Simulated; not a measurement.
## A relaxation, step by step

C₂H₇NO (SMILES C.NC=O), singlet, PBE0-D4/def2-TZVP. Settings:

```yaml
hamiltonian: {xc: pbe0, dispersion: d4}
relax: {f_tol: 0.005, max_steps: 200}
```

Start (the SMILES describes the start alone):

```
11
angstrom
C 0.0679 0.1079 -2.0273
H -0.9994 -0.1677 -1.9180
H 0.3923 0.7129 -1.1583
H 0.1891 0.6950 -2.9569
H 0.6830 -0.8099 -2.1006
N -0.3195 -0.6923 1.4611
C 0.2039 0.4853 1.9047
O 0.6830 1.3609 1.1994
H -0.3396 -0.8866 0.4578
H -0.7095 -1.3761 2.1083
H 0.1487 0.5703 3.0298
```

| step | energy less the last (meV) | largest force component (eV/Å) |
| --- | --- | --- |
| 1 | 58.4 | 1.008 |
| 2 | 6.1 | 0.193 |
| 3 | 1.9 | 0.126 |
| 4 | 1.2 | 0.044 |
| 5 | 0.9 | 0.089 |
| 6 | 0.5 | 0.072 |
| 7 | 0.2 | 0.041 |
| 8 | 0.1 | 0.015 |
| 9 | 0.0 | 0.007 |
| 10 | 0.0 | 0.006 |
| 11 | 0.0 | 0.005 |
| 12 | 0.0 | 0.003 |

Step 2, positions (Å) and forces (eV/Å):

| atom | x | y | z | Fx | Fy | Fz |
| --- | --- | --- | --- | --- | --- | --- |
| C1 | 0.066 | 0.113 | -2.089 | 0.022 | 0.029 | -0.008 |
| H2 | -0.990 | -0.150 | -1.958 | 0.157 | 0.049 | -0.014 |
| H3 | 0.394 | 0.766 | -1.271 | -0.068 | -0.152 | -0.162 |
| H4 | 0.183 | 0.636 | -3.044 | -0.020 | -0.105 | 0.180 |
| H5 | 0.673 | -0.801 | -2.108 | -0.096 | 0.171 | 0.012 |
| N6 | -0.315 | -0.689 | 1.502 | 0.005 | 0.012 | -0.066 |
| C7 | 0.201 | 0.472 | 1.969 | -0.007 | 0.000 | 0.064 |
| O8 | 0.679 | 1.348 | 1.286 | -0.093 | -0.174 | 0.108 |
| H9 | -0.326 | -0.864 | 0.506 | 0.010 | 0.043 | 0.176 |
| H10 | -0.706 | -1.374 | 2.127 | 0.071 | 0.127 | -0.096 |
| H11 | 0.141 | 0.542 | 3.078 | 0.019 | -0.002 | -0.193 |

Step 7, positions (Å) and forces (eV/Å):

| atom | x | y | z | Fx | Fy | Fz |
| --- | --- | --- | --- | --- | --- | --- |
| C1 | 0.053 | 0.097 | -2.055 | 0.008 | 0.001 | -0.008 |
| H2 | -1.007 | -0.130 | -1.938 | 0.000 | 0.002 | -0.002 |
| H3 | 0.375 | 0.783 | -1.271 | -0.001 | -0.005 | 0.000 |
| H4 | 0.207 | 0.560 | -3.030 | -0.003 | -0.010 | 0.009 |
| H5 | 0.637 | -0.824 | -2.006 | -0.004 | 0.010 | 0.000 |
| N6 | -0.298 | -0.665 | 1.446 | 0.000 | -0.005 | 0.009 |
| C7 | 0.203 | 0.473 | 1.970 | 0.001 | 0.040 | -0.037 |
| O8 | 0.667 | 1.386 | 1.329 | -0.015 | -0.041 | 0.031 |
| H9 | -0.304 | -0.789 | 0.446 | 0.001 | 0.003 | 0.012 |
| H10 | -0.677 | -1.384 | 2.035 | 0.007 | 0.010 | -0.012 |
| H11 | 0.144 | 0.493 | 3.075 | 0.006 | -0.006 | -0.004 |

Step 11, positions (Å) and forces (eV/Å):

```
atom       x       y       z      Fx      Fy      Fz
  C1   0.052   0.095  -2.050  -0.002   0.000   0.002
  H2  -1.017  -0.102  -1.952   0.000  -0.001   0.000
  H3   0.372   0.798  -1.281   0.000   0.001   0.000
  H4   0.242   0.519  -3.036   0.001   0.002  -0.003
  H5   0.610  -0.838  -1.956   0.001  -0.003   0.000
  N6  -0.295  -0.660   1.434  -0.003   0.001  -0.004
  C7   0.200   0.474   1.972   0.002  -0.004   0.005
  O8   0.632   1.409   1.342  -0.001   0.000   0.001
  H9  -0.323  -0.760   0.433  -0.001  -0.002   0.002
 H10  -0.645  -1.399   2.015   0.002   0.001  -0.002
 H11   0.172   0.464   3.079   0.001   0.003  -0.002
```

Last step (12):

```
11
angstrom
C 0.0522 0.0948 -2.0508
H -1.0176 -0.0996 -1.9591
H 0.3688 0.7976 -1.2795
H 0.2491 0.5193 -3.0348
H 0.6083 -0.8390 -1.9532
N -0.2966 -0.6601 1.4354
C 0.2004 0.4743 1.9716
O 0.6266 1.4108 1.3401
H -0.3308 -0.7597 0.4341
H -0.6403 -1.4012 2.0177
H 0.1798 0.4627 3.0784
```

Hardware: 4 CPU threads of an AMD EPYC 9R45, shared host. Wall time about 9 s.
